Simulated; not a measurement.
Born–Oppenheimer molecular dynamics of CH₅B (7 atoms, charge 0, multiplicity 1). It starts from a relaxed structure.

All numbers below come from an electronic-structure code, RKS PBE-D4/def2-SVP.

```json
{
  "ensemble": "NVT, Langevin thermostat",
  "time step": "0.5 fs",
  "steps asked": "150",
  "set temperature": "300 K",
  "friction": "0.02 /fs",
  "seed": "875675"
}
```

Frames 5 fs apart, positions in Å.

Velocities at 0 fs (Å/ps):

```
B -7.43 -4.13 4.09
H 11.24 -11.15 8.89
H 16.30 -15.32 -6.03
C 3.40 5.76 -4.75
H 8.00 -2.77 19.75
H -4.11 -9.95 16.58
H 7.83 14.84 -26.39
```

```xyz
7
Properties=species:S:1:pos:R:3 time_fs=0 energy_less_start_eV=0.000 T=257
B -0.017 0.021 -0.013
H 0.004 0.242 1.187
H 1.024 -0.319 -0.550
C -1.352 0.073 -0.810
H -1.743 -0.970 -0.676
H -2.136 0.736 -0.393
H -1.256 0.216 -1.905
7
Properties=species:S:1:pos:R:3 time_fs=5 energy_less_start_eV=0.086 T=148
B -0.046 0.000 0.005
H 0.026 0.187 1.216
H 1.023 -0.373 -0.540
C -1.341 0.100 -0.837
H -1.679 -0.965 -0.616
H -2.129 0.687 -0.316
H -1.236 0.226 -1.947
7
Properties=species:S:1:pos:R:3 time_fs=10 energy_less_start_eV=0.120 T=142
B -0.044 -0.023 0.018
H -0.018 0.136 1.207
H 0.958 -0.353 -0.481
C -1.340 0.125 -0.846
H -1.587 -0.943 -0.615
H -2.137 0.702 -0.364
H -1.268 0.215 -1.922
7
Properties=species:S:1:pos:R:3 time_fs=15 energy_less_start_eV=0.117 T=202
B -0.042 -0.025 0.012
H -0.131 0.091 1.257
H 1.065 -0.412 -0.464
C -1.323 0.142 -0.821
H -1.545 -0.969 -0.648
H -2.185 0.739 -0.471
H -1.278 0.246 -1.945
7
Properties=species:S:1:pos:R:3 time_fs=20 energy_less_start_eV=0.140 T=265
B -0.024 -0.025 0.020
H -0.232 0.049 1.234
H 1.031 -0.466 -0.434
C -1.302 0.145 -0.803
H -1.611 -0.952 -0.694
H -2.195 0.721 -0.506
H -1.208 0.253 -1.875
7
Properties=species:S:1:pos:R:3 time_fs=25 energy_less_start_eV=0.168 T=275
B -0.008 -0.027 0.053
H -0.189 0.034 1.212
H 0.978 -0.478 -0.400
C -1.286 0.143 -0.802
H -1.691 -0.904 -0.760
H -2.169 0.723 -0.438
H -1.058 0.270 -1.912
7
Properties=species:S:1:pos:R:3 time_fs=30 energy_less_start_eV=0.158 T=282
B -0.015 -0.033 0.098
H -0.061 0.134 1.362
H 1.080 -0.499 -0.440
C -1.260 0.158 -0.831
H -1.695 -0.885 -0.785
H -2.073 0.769 -0.365
H -0.996 0.321 -1.887
7
Properties=species:S:1:pos:R:3 time_fs=35 energy_less_start_eV=0.106 T=295
B -0.002 -0.029 0.145
H 0.061 0.203 1.313
H 1.004 -0.413 -0.342
C -1.226 0.161 -0.832
H -1.653 -0.859 -0.853
H -1.972 0.838 -0.400
H -1.012 0.435 -1.886
7
Properties=species:S:1:pos:R:3 time_fs=40 energy_less_start_eV=0.139 T=251
B -0.001 -0.011 0.171
H 0.069 0.264 1.346
H 1.054 -0.375 -0.260
C -1.198 0.170 -0.822
H -1.689 -0.852 -0.897
H -1.974 0.921 -0.506
H -0.988 0.480 -1.853
7
Properties=species:S:1:pos:R:3 time_fs=45 energy_less_start_eV=0.180 T=192
B -0.008 0.010 0.178
H -0.035 0.351 1.404
H 1.143 -0.406 -0.268
C -1.199 0.186 -0.810
H -1.755 -0.760 -0.953
H -2.003 0.906 -0.581
H -0.859 0.467 -1.867
7
Properties=species:S:1:pos:R:3 time_fs=50 energy_less_start_eV=0.165 T=228
B -0.003 0.045 0.178
H -0.097 0.430 1.304
H 0.994 -0.406 -0.195
C -1.213 0.218 -0.813
H -1.792 -0.743 -1.003
H -2.049 0.939 -0.577
H -0.758 0.399 -1.799
7
Properties=species:S:1:pos:R:3 time_fs=55 energy_less_start_eV=0.109 T=325
B -0.029 0.099 0.172
H -0.117 0.528 1.311
H 1.006 -0.501 -0.199
C -1.222 0.248 -0.824
H -1.752 -0.704 -0.996
H -1.977 1.000 -0.596
H -0.720 0.355 -1.809
```

Of the whole run (75 fs, mean temperature of the second half 313 K): A run of 0.075 ps of so small a system gives no equilibrium averages.

The run took 110 s on 1 thread of Arm Neoverse V2 (shared host), peak memory 0.09 GiB.
